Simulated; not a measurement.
**Rock-salt SrS**

Method: PBEsol-D3(BJ) (PAW).

Run with plane-wave cutoff 520 eV, 10×10×10 k mesh, Fermi–Dirac smearing 0.01 eV, scalar-relativistic PAW data made under PBE.

Cell (relaxed at this level):

Space group Fm-3m (No. 225); a = b = c = 5.896 Å, α = β = γ = 90.00°

```json
[
 {"atom": "Sr", "site": "4a", "symmetry": "m-3m", "x": "0.0000", "y": "0.0000", "z": "0.0000"},
 {"atom": "S", "site": "4b", "symmetry": "m-3m", "x": "0.5000", "y": "0.5000", "z": "0.5000"}
]
```
(The calculation used a cell of 2 atoms; values per cell refer to that cell.)

```
Item                                           Result
-------------------------------------------  --------
bulk modulus B0                              58.0 GPa
band gap                                      2.20 eV
smallest direct gap on the k points sampled   2.68 eV
Γ–Γ gap                                       3.84 eV
pressure derivative B′ of the bulk modulus        4.3
```

Spin–orbit coupling is not included.

Static lattice: no zero-point or thermal effects.
